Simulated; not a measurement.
Input for the program: SC-NEVPT2 on CASSCF(4,4)/cc-pVTZ on CH2O (SMILES C=O), a point of a bond scan (R = 3.237 Å).

Input:
```yaml
crystal:
  periodic: [false, false, false]
  atoms:
    - {symbol: C, position_ang: [-0.51670530, 0.09829819, 0.00047900]}
    - {symbol: O, position_ang: [2.66317634, -0.50664356, -0.00246886]}
    - {symbol: H, position_ang: [-1.26944100, -0.71409007, 0.00072611]}
    - {symbol: H, position_ang: [-0.91855633, 1.13033542, 0.00130223]}
basis:
  gaussian:
    orbitals: cc-pVTZ
    pivot_positions_ang: [[-0.51670530, 0.09829819, 0.00047900], [2.66317634, -0.50664356, -0.00246886], [-1.26944100, -0.71409007, 0.00072611], [-0.91855633, 1.13033542, 0.00130223]]
magnetization: {spin_polarized: false}
correlation: {method: sc_nevpt2, electrons: outside_noble_gas, active_space: {window: {electrons: 4, orbitals: 4}}}
output: {orbitals: {seedname: ./end}}
```

The log:

```
WARN dft: RAYON_NUM_THREADS=2 ignored (pool sized by the plan → 2); use --threads N
Functional definition: HF
integrals: 0.03 GiB planned
594 factors; integrals over basis functions are off by at most 4.2e-4 eV
mean field: 0.12 GiB planned
mean field evaluation 1: about -3055.9259 eV, gradient 7.7e1 eV
mean field evaluation 2: about -3055.9258 eV, gradient 7.7e1 eV
mean field evaluation 4: about -3081.3839 eV, gradient 3.2e1 eV
mean field evaluation 8: about -3090.6029 eV, gradient 2.5e0 eV
mean field evaluation 16: about -3087.9076 eV, gradient 3.0e1 eV
mean field evaluation 32: about -3090.3761 eV, gradient 1.6e0 eV
mean field evaluation 64: about -3090.4075 eV, gradient 9.6e0 eV
mean field evaluation 96: about -3077.3861 eV, gradient 1.8e1 eV
mean field evaluation 128: about -3090.3550 eV, gradient 1.5e-2 eV
mean field -3090.62904960 eV, -113.5785226690 hartree, gradient 9.7e-7 eV, S^2 0.000000; 12 other end points of the search recorded, 0 dependent functions left out; unrestricted orbitals would lower it
reference -3090.62904960 eV, -113.5785226690 hartree; 8, 8 occupied and 80, 80 virtual orbitals, 594 factors
configuration interaction: 0.09 GiB planned
configuration interaction: 0.00 GiB planned
state -3094.86506848 eV, -113.7341934919 hartree
state -3094.86506848 eV, -113.7341934919 hartree; corrected -3102.27201676 eV, -114.0063938204 hartree
Total energy: -3102.27201676 eV, -114.0063938204 hartree
```

The run converged.

Cost: roughly 2.5 core-seconds.
